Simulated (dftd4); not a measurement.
C2H6, triplet, at the geometry of the source list (a higher spin typed on purpose: for a closed-shell molecule this is an excited state); D4 for revpbe (dftd4 4.2.0).

Here is a job for dftd4.
```
$ dftd4 mol.xyz --func revpbe --charge 0 --json dftd4.json --noedisp --grad

# file mol.xyz
8

C     -0.75270000     0.10480000    -0.01340000
C      0.75270000    -0.10480000     0.01340000
H     -1.21990000    -0.55900000    -0.73750000
H     -0.99280000     1.13000000    -0.28650000
H     -1.18600000    -0.09780000     0.96360000
H      0.99280000    -1.13000000     0.28650000
H      1.21990000     0.55900000     0.73750000
H      1.18600000     0.09780000    -0.96360000
```

It wrote (shortened):

```
                    ____  _____ _____     ____  _  _
      -------------|  _ \|  ___|_   _|---|  _ \| || |------------
     |             | | | | |_    | | ___ | | | | || |_           |
     |             | |_| |  _|   | ||___|| |_| |__   _|          |
     |             |____/|_|     |_|     |____/   |_|            |
     |             ===================================           |
     |            E. Caldeweyher, S. Ehlert & S. Grimme          |
     |          Mulliken Center for Theoretical Chemistry        |
     |                    University of Bonn                     |
      -----------------------------------------------------------

Rational (Becke-Johnson) damping: revpbe-D4-ATM
---------------------
  s6         1.0000
  s8         1.7468
  s9         1.0000
  a1         0.5363
  a2         3.0726
 alp        16.0000
--------------------

Dispersion energy:      -1.1148092749178E-02 Eh

Gradient norm:           9.6161300229154E-04 Eh/a0
--------------------------------------------------
     #    Z           dE/dx      dE/dy      dE/dz
--------------------------------------------------
     1    6 C    -5.325E-04  7.414E-05 -9.461E-06
     2    6 C     5.325E-04 -7.414E-05  9.461E-06
     3    1 H    -2.308E-04 -2.620E-05 -6.140E-05
     4    1 H    -2.127E-04  1.090E-04 -2.530E-05
     5    1 H    -2.281E-04  1.072E-05  7.476E-05
     6    1 H     2.127E-04 -1.090E-04  2.530E-05
     7    1 H     2.308E-04  2.620E-05  6.140E-05
     8    1 H     2.281E-04 -1.072E-05 -7.476E-05
--------------------------------------------------

Virial:
--------------------------------------------------
      component           x          y          z
--------------------------------------------------
          x       4.400E-03 -5.471E-04  6.984E-05
          y      -5.471E-04  5.462E-04 -9.728E-06
          z       6.984E-05 -9.728E-06  4.713E-04
--------------------------------------------------

[Info] Dispersion results written to 'dftd4.txt'
[Info] JSON dump of results written to 'dftd4.json'
```
